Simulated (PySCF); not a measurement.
Molecule: `CC(=O)C#N`, C3H3NO.

Numbering as in the mapped SMILES `[CH3:1][C:2](=[O:3])[C:4]#[N:5]`; H(Xn) means a hydrogen on atom n.

Geometry PBE0-D3(BJ)/def2-SVP throughout; GIAO in PySCF 2.14, gas phase, one conformer, non-relativistic; equivalent atoms averaged; basis pcSseg-2.

(1) How do the absolute shieldings σ depend on the functional? (ppm; last column core-seconds on shared hosts with different chips, so compare them loosely)

(2) Which nucleus moves most, in ppm?

## Answers

(1) 
```tsv
functional	kind	C2	C4	C1	O3	N5	H(C1)	core-s
HF	Hartree–Fock	6.8	70.6	160.2	-386.4	-56.3	29.30	13
LDA	LDA	-9.6	57.3	142.8	-397.5	-52.3	28.33	19
PBE	GGA	-3.7	61.0	143.4	-374.2	-42.0	28.78	23
BLYP	GGA	-8.3	58.2	139.2	-373.7	-45.0	28.98	23
BP86	GGA	-3.4	61.4	143.2	-370.6	-41.5	28.84	23
OPBE	GGA	7.5	68.2	149.6	-346.6	-28.9	28.81	23
KT2	GGA	10.7	71.4	148.2	-326.2	-21.9	28.83	23
KT3	GGA	10.9	71.3	147.8	-319.1	-20.1	29.00	23
B97-D	GGA	0.9	64.3	144.1	-345.4	-33.2	29.00	23
B3LYP	global hybrid	-6.2	59.8	144.1	-385.7	-48.3	29.00	14
PBE0	global hybrid	-1.1	63.1	149.1	-387.8	-45.6	28.86	15
mPW1PW91	global hybrid	-1.8	62.6	148.6	-388.3	-46.9	28.91	14
WP04	global hybrid	-12.9	55.1	137.3	-366.8	-53.1	29.23	25
B97-2	global hybrid	1.7	65.0	149.1	-367.9	-39.2	28.98	21
BHandHLYP	global hybrid	-2.3	62.9	150.6	-394.0	-52.1	29.06	19
CAM-B3LYP	range-separated hybrid	-6.6	60.2	147.5	-390.5	-47.2	28.94	23
wB97X-D	range-separated hybrid	-2.7	62.3	149.3	-390.0	-45.6	28.97	22
LC-wPBE	range-separated hybrid	-4.4	61.8	152.9	-388.5	-43.0	28.94	38
```

(2) O3 (carbonyl oxygen of an acyl cyanide): from -397.5 ppm with LDA to -319.1 ppm with KT3. The smallest spread is 0.96 ppm, at H(C1). Proton shifts span only some 12 ppm, so a few tenths of a ppm matter as much there as several ppm in carbon.

Hardware for the timed runs behind this: one thread of Arm Neoverse N1 or Arm Neoverse V1 (where recorded). Some machines were shared with other jobs.
